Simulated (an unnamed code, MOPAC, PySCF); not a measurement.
Complex: C2H4 (SMILES C=C) (first 6 atoms) with C2H4 (SMILES C=C); geometry from B3LYP-D3(BJ)/def2-TZVP, rigid monomers moved along the line of their centres of mass till H5···H12 is 3.44 Å.
(charge 0, multiplicity 1):
```xyz
12

C      0.7226     0.1054     0.5433
C     -0.5615    -0.2180     0.4987
H      1.3121     0.2184    -0.3585
H      1.2377     0.2709     1.4817
H     -1.1537    -0.3316     1.3985
H     -1.0740    -0.3826    -0.4415
C     -0.2858     0.7290     5.2895
C      0.0369    -0.5549     5.3416
H     -0.3857     1.2552     4.3480
H     -0.4636     1.3075     6.1881
H      0.1361    -1.0785     6.2848
H      0.2152    -1.1361     4.4449
```

Counterpoise-corrected where a basis set is named; no monomer relaxation. Rows marked so take none.

Correlated levels freeze the cores. Rows in 6-31G* carry no dispersion term and start afresh at each structure (6-31G* with six Cartesian d functions). The state that PM3 reach isn't checked.

Programs: unnamed code (Gaussian orbitals); MOPAC for PM3 (differences of heats of formation); PySCF for 6-31G* rows, the dispersion terms.

| level | interaction energy (kcal/mol) |
|---|---|
| PM3 | -0.20 |
| HF/aug-cc-pVDZ | -0.08 |
| r2SCAN/def2-TZVPPD | -0.23 |
| B3LYP/6-31G* | 0.06 |
| B3LYP/6-31G* (no counterpoise) | -0.09 |
| PBE0-D4/def2-TZVPPD | ? |
| SCS-MP2/aug-cc-pVDZ | -0.40 |
| CCSD/aug-cc-pVDZ | -0.43 |
| CCSD(T)/aug-cc-pVDZ | ? |

### Question
Complete the blanks.

### Answer

- PBE0-D4/def2-TZVPPD, interaction energy (kcal/mol): -0.65
- CCSD(T)/aug-cc-pVDZ, interaction energy (kcal/mol): -0.49

The unnamed code is a program for electronic structure.
